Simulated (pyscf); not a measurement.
# Substitution at O: H₃C–O• (SMILES C[O]) + H₂O (SMILES O) -> H₃C–O–OH (SMILES COO) + H• (SMILES [H])

Gas phase, doublet surface, charge 0. Bonds broken: O3–H8. Bonds formed: O2–O3. Structures and frequencies: ωB97X-D3(BJ)/def2-SVP in PySCF. MP2 and CC: frozen core, UHF for open shells. ΔMP2 is the change of the MP2 total energy from the triple- to the quadruple-zeta basis.

Transition state (Å):

```xyz
8

C      0.7638    -0.4975    -0.0380
O      0.1071     0.5490     0.6202
O     -0.7016    -0.1381     1.7327
H      0.0524    -1.2062    -0.4988
H      1.4461    -1.0467     0.6352
H      1.3501    -0.0128    -0.8356
H     -0.7382     0.6100     2.3496
H     -1.7844    -0.9764     2.4598
```

One imaginary mode, 1380i cm⁻¹; descent along it reached the two sides named, in the forms told below.

```
bond   change  reactant side (Å)  saddle  product side
-----  ------  -----------------  ------  ------------
O3–H8  breaks              0.963   1.550           3.1
O2–O3   forms                2.8   1.537         1.422
```

Electronic energies relative to the separated reactants (kcal/mol):

```json
[
 {"level": "ωB97X-D3(BJ)/def2-TZVP", "barrier": "83.7", "reaction energy": "+75.1"},
 {"level": "PBE/def2-TZVP", "barrier": "70.1", "reaction energy": "+70.6"},
 {"level": "r²SCAN/def2-TZVP", "barrier": "75.2", "reaction energy": "+76.5"},
 {"level": "B3LYP-D3(BJ)/def2-TZVP", "barrier": "78.7", "reaction energy": "+77.6"},
 {"level": "PBE0-D3(BJ)/def2-TZVP", "barrier": "79.5", "reaction energy": "+74.9"},
 {"level": "M06-2X/def2-TZVP", "barrier": "83.5", "reaction energy": "+74.5"},
 {"level": "ωB97M-D3(BJ)/def2-TZVP", "barrier": "83.4", "reaction energy": "+75.9"},
 {"level": "HF/def2-TZVP", "barrier": "104.3", "reaction energy": "+90.4"},
 {"level": "MP2/def2-QZVPP", "barrier": "93.2", "reaction energy": "+71.2"},
 {"level": "CCSD/def2-TZVPP", "barrier": "88.0", "reaction energy": "+79.8"},
 {"level": "CCSD(T)/def2-TZVPP", "barrier": "83.3", "reaction energy": "+76.6"},
 {"level": "CCSD(T)/def2-TZVPP + ΔMP2(QZVPP)", "barrier": "83.9", "reaction energy": "+77.0"}
]
```

With CCSD(T)/def2-TZVPP + ΔMP2(QZVPP) energies and thermal terms (ideal gas, 1 atm, RRHO with modes under 100 cm⁻¹ raised to 100, one conformer, R ln 2 for rigid chiral ones), in kcal/mol:

```
T (K)   ΔH‡    ΔG‡     ΔH     ΔG
-----  ----  -----  -----  -----
298    81.4   90.6  +75.1  +77.6
600    81.9   99.7  +75.9  +79.8
900    82.8  108.5  +77.0  +81.6
1200   83.7  116.9  +78.2  +82.9
```

On the reactant side the descent ends in a complex, 5.4 kcal/mol under the separated species and 89.1 kcal/mol under the saddle at ωB97X-D3(BJ)/def2-TZVP. At PBE, r²SCAN this geometry lies under the product side: in single points on another level's saddle the reverse barrier vanishes, and the forward threshold there is about the reaction energy. The same reactants have a lower exit, to H₂C=O + H• + H₂O (no saddle counted: cutting one bond, which may have a small barrier of its own, costs +27.8 kcal/mol at ωB97M-D3(BJ), against +83.4 kcal/mol here). H₃C–O• lies 7.0 kcal/mol over its isomer •H₂C–OH, and others may lie lower still (electronic energy, ωB97M-D3(BJ)). H₃C–O–OH lies 63.6 kcal/mol over its isomer HO–CH₂–OH, and others may lie lower still (electronic energy, ωB97M-D3(BJ)). One saddle was located; it need not be the lowest between these sides. The angle at the attacked O is 161°. The CCSD(T) − MP2 part came from the unnamed code, without density fitting, on the same reference. A UHF reference is spin-contaminated (<S²> up to 0.99), which harms MP2 most. The orbital near-degeneracy of the XH₃O or XH₃S radical is left out.
